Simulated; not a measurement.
in.yaml

```yaml
crystal:
  periodic: [false, false, false]
  atoms:
    - {symbol: Ge, position_ang: [0.000000, 0.000000, 0.000000]}
    - {symbol: B, position_ang: [0.000000, 0.000000, 1.915800]}
basis:
  gaussian: {orbitals: cc-pVDZ, point_charges: [{charge: 1.00, position_ang: [3.023, 0.932, 0.003]}]}
total_charge: -1
magnetization: {spin_polarized: true, initial_magnetization: 4}
correlation: {method: bccd_t, electrons: outside_noble_gas, diis_vectors: 2}
accuracy: high
```

```sh
$ dft run in.yaml --threads 1 --pin off --events-out ev --progress --plain --max-ram 2393MiB
```

**Question.** Roughly how long does this take on 1 thread of Arm Neoverse V1, shared host, and how much host memory?

**Answer.** 7.5 s wall and 0.11 GiB.

```
785 factors; integrals over basis functions are off by at most 4.4e-9 eV
mean field evaluation 1: about -57143.4573 eV, gradient 8.5e0 eV
mean field evaluation 2: about -57143.5636 eV, gradient 8.6e0 eV
mean field evaluation 4: about -57144.7096 eV, gradient 2.0e0 eV
mean field evaluation 8: about -57144.9223 eV, gradient 2.8e-1 eV
mean field evaluation 16: about -57144.9275 eV, gradient 2.8e-8 eV
mean field evaluation 32: about -57144.8916 eV, gradient 1.0e0 eV
mean field evaluation 64: about -57140.1351 eV, gradient 9.1e0 eV
mean field evaluation 96: about -57142.9167 eV, gradient 8.2e-2 eV
mean field evaluation 128: about -57142.7935 eV, gradient 2.2e-3 eV
mean field evaluation 160: about -57142.5533 eV, gradient 4.2e-1 eV
...
mean field -57144.92747125 eV, -2100.0373503455 hartree, gradient 2.4e-8 eV, S^2 6.013032; 10 other end points of the search recorded, 0 dependent functions left out
determinant -57144.92747125 eV, -2100.0373503455 hartree, with singles and doubles -57148.39697526 eV, -2100.1648522662 hartree
determinant -57144.53934073 eV, -2100.0230868120 hartree, with singles and doubles -57148.00004756 eV, -2100.1502654421 hartree
determinant -57142.91954396 eV, -2099.9635603785 hartree, with singles and doubles -57146.26543659 eV, -2100.0865196646 hartree
determinant -57142.79345341 eV, -2099.9589266361 hartree, with singles and doubles -57146.12503221 eV, -2100.0813598988 hartree
determinant -57142.73981661 eV, -2099.9569555202 hartree, with singles and doubles -57146.11466563 eV, -2100.0809789341 hartree
determinant -57142.26208313 eV, -2099.9393991388 hartree, with singles and doubles -57145.49634403 eV, -2100.0582560346 hartree
determinant -57141.62909343 eV, -2099.9161371962 hartree, with singles and doubles -57145.05171282 eV, -2100.0419161389 hartree
determinant -57144.92747125 eV, -2100.0373503455 hartree, with singles and doubles -57148.39810129 eV, -2100.1648936469 hartree
determinant -57144.53934073 eV, -2100.0230868120 hartree, with singles and doubles -57148.00239425 eV, -2100.1503516816 hartree
15 core orbitals not correlated: weight in the atoms' cores, before any rotation towards them, 0.999 or more for the frozen orbitals, at most 0.000 for the correlated occupied ones
reference -57144.92747125 eV, -2100.0373503455 hartree; 6, 2 occupied and 20, 24 virtual orbitals, 785 factors
second order -2.71875439 eV of doubles, -0.00000000 eV of singles
...
cycle  23  -3.46544632 eV  change   -1.5e-8 eV  update   3.1e-8
cycle  24  -3.46544648 eV  change   -1.6e-7 eV  update   9.0e-8
cycle  25  -3.46544652 eV  change   -4.0e-8 eV  update   3.7e-8
cycle  26  -3.46544653 eV  change   -1.2e-8 eV  update   2.0e-8
cycle  27  -3.46544653 eV  change   9.3e-10 eV  update   1.2e-8
cycle  28  -3.46544653 eV  change  -7.7e-10 eV  update   6.7e-9
cycle  29  -3.46544653 eV  change    2.4e-9 eV  update   2.9e-9
cycle  30  -3.46544653 eV  change    1.2e-9 eV  update   1.6e-9
cycle  31  -3.46544653 eV  change   8.5e-10 eV  update  8.0e-10
cycle  32  -3.46544653 eV  change   1.4e-10 eV  update  4.8e-10
perturbative correction -0.13097119 eV, -0.0048131024 hartree
Total energy: -57148.52388897 eV, -2100.1695162589 hartree
```
